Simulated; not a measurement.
Start from `CC1N=C1N` and change one atom or group to get `CC1N=C1S`.

PBE0-D4/def2-TZVP geometries, multiplicity 1. Each molecule was computed in one conformer, which needn't be the lowest.

```
                             property  `CC1N=C1N`
 HOMO–LUMO gap (PBE0/def2-TZVPP) / eV        7.65
HOMO–LUMO gap (B3LYP/def2-TZVPP) / eV        7.05
  HOMO energy (B3LYP/def2-TZVPP) / eV       -6.69
   HOMO energy (PBE0/def2-TZVPP) / eV       -6.90
   LUMO energy (PBE0/def2-TZVPP) / eV        0.75
    HOMO energy (PBE/def2-TZVPP) / eV       -5.65
```

Question: Give the same properties after the change, and the shifts. (Estimate.)

Answer: the program gave:
```json
{"property": "HOMO–LUMO gap (PBE0/def2-TZVPP) / eV", "`CC1N=C1S`": "7.18", "shift": "-0.47"}
{"property": "HOMO–LUMO gap (B3LYP/def2-TZVPP) / eV", "`CC1N=C1S`": "6.72", "shift": "-0.33"}
{"property": "HOMO energy (B3LYP/def2-TZVPP) / eV", "`CC1N=C1S`": "-7.23", "shift": "-0.54"}
{"property": "HOMO energy (PBE0/def2-TZVPP) / eV", "`CC1N=C1S`": "-7.46", "shift": "-0.56"}
{"property": "LUMO energy (PBE0/def2-TZVPP) / eV", "`CC1N=C1S`": "-0.27", "shift": "-1.02"}
{"property": "HOMO energy (PBE/def2-TZVPP) / eV", "`CC1N=C1S`": "-6.29", "shift": "-0.64"}
```

With PBE0 the HOMO falls by 0.56 eV and the LUMO falls by 1.02 eV, so the gap narrows by about 0.46 eV. PBE moves the HOMO by -0.64 eV and ωB97M-V by -0.45 eV.

B3LYP here is the variant with VWN-RPA as its local correlation; programs differ in this.

Positive LUMOs are unbound, so they and the gaps depend on the basis.

Wall times of runs on species here (10 to 11 atoms): PBE0-D4/def2-TZVPP single point (2 runs), 2.8 to 3.4 s each; B97M-V/def2-TZVPP single point, 4.9 s; wB97M-V/def2-TZVPP single point (2 runs), 11 s each; PBE0-D4/def2-TZVP relaxation (2 runs), 22 to 37 s each; PBE0-D4/def2-TZVP vibrational analysis, 94 s. They ran on 4 threads of Arm Neoverse V1 or Intel Xeon Platinum 8259CL (where recorded). Some hosts were shared, so the times are rough. The program was a development build.
